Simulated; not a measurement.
Isolated molecules relaxed with PBE0-D4/def2-TZVP; ΔE leaves out vibrations. CCSD(T)/CBS adds triple-zeta CCSD(T) − MP2 to the extrapolated MP2 energy (def2 sets, frozen cores). Functionals use def2-TZVPP. B3LYP here is the variant with VWN-RPA as its local correlation; programs differ in this. HSE06 is defined as in plane-wave codes. One conformer a species, not always the lowest.

Reaction (isomerisation): `C=NCC` → `C=CCN`

```json
{"level": "revPBE-D4", "ΔE (kJ/mol)": "15.0"}
{"level": "r2SCAN-D4", "ΔE (kJ/mol)": "11.7"}
{"level": "B3LYP-D4", "ΔE (kJ/mol)": "11.5"}
{"level": "ωB97M-V", "ΔE (kJ/mol)": "8.3"}
{"level": "revPBE", "ΔE (kJ/mol)": "14.6"}
{"level": "B3LYP", "ΔE (kJ/mol)": "11.6"}
{"level": "HSE06", "ΔE (kJ/mol)": "9.1"}
{"level": "RPA@PBE/def2-TZVPP", "ΔE (kJ/mol)": "15.4"}
```

Problem. What does CCSD(T)/CBS give? (An estimate is asked.)

Solution. The calculation gave: +6.5 kJ/mol. The listed levels differ from it by 8.5, 5.2, 5.0, 1.8, 8.1, 5.1, 2.6, 8.9 kJ/mol.

Largest T1 diagnostic among the species: 0.011.

At CCSD(T), def2-SVP lies +18.2 kJ/mol from the extrapolated value and def2-TZVPP +4.6 kJ/mol. Leaving LDA and LC-ωPBE aside and taking each functional with its dispersion term where it has one, the values, not all of them listed here, spread over 7.0 kJ/mol, from r2SCAN0-D4 to BLYP-D4. LDA lies −4.9 kJ/mol from PBE without D4. From PBE to PBE0 (25 % exact exchange), in def2-TZVPP and without D4, ΔE moves by −3.9 kJ/mol.

CCSD(T)/CBS has its own doubt, a few kJ/mol and more with outer-core shells, so smaller differences from it don't rank the levels.

Wall-clock times of runs on species here (11 atoms): revPBE-D4/def2-TZVPP single point (2 runs), 1.5 to 2.6 s each; LC-wPBE/def2-TZVPP single point, 3.5 s; B97M-V/def2-TZVPP single point (2 runs), 6 to 13 s each; PBE0-D4/def2-TZVP vibrational analysis (2 runs), 86 s to 2.6 min each. They ran on 2 threads of Arm Neoverse V1 (where recorded). Some hosts were shared, so the times are rough. The program was a development build.
